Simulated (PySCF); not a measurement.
Gas-phase reaction: 2 AlCl2OH + 2 AlH + O2 → 4 HCl + 4 AlO

Method: PySCF energies (xtb for GFN2) plus ideal-gas RRHO corrections (1 bar). † marks an energy on the PBE0/def2-TZVP geometry and frequencies; other levels use their own. 6-31G* has spherical d functions here. Open shells (unrestricted): O2 (multiplicity 3), AlO (multiplicity 2); the rest are closed-shell singlets. GFN2 has no spin-polarisation term. B3LYP is the form with VWN-RPA correlation. AlCl2OH: computed as isolated molecules; such fragments, hydroxides, amides, oligomers or adducts are transient or little studied in the gas. The harmonic model lacks anharmonicity and excited electronic states, which grow with temperature; levels with a mode under 35 cm⁻¹ are left out. Warning, point group unlike the PBE0 one: AlCl2OH (GFN2-xTB).

```tsv
level	ΔE electronic, kJ	ΔH°(298 K), kJ	ΔS°(298 K), J/K	ΔG°(600 K), kJ
B3LYP/6-31G*	902	887	393	653
GFN2-xTB	484	467	387	237
M06-2X/def2-TZVP†	965	950	393	716
PBE/def2-SVP	878	865	391	632
PBE/def2-TZVP†	796	781	393	546
PBE0/def2-QZVP†	908	893	393	658
PBE0/def2-SVP†	1008	993	393	759
PBE0/def2-TZVP	924	909	393	675
r2SCAN/def2-TZVP†	875	860	393	625
ωB97M-V/def2-TZVP†	956	941	393	707
ωB97X-V/def2-TZVP†	990	975	393	740
```
ΔH° is lowest at GFN2-xTB and highest at PBE0/def2-SVP†. No reference value is set beside these.
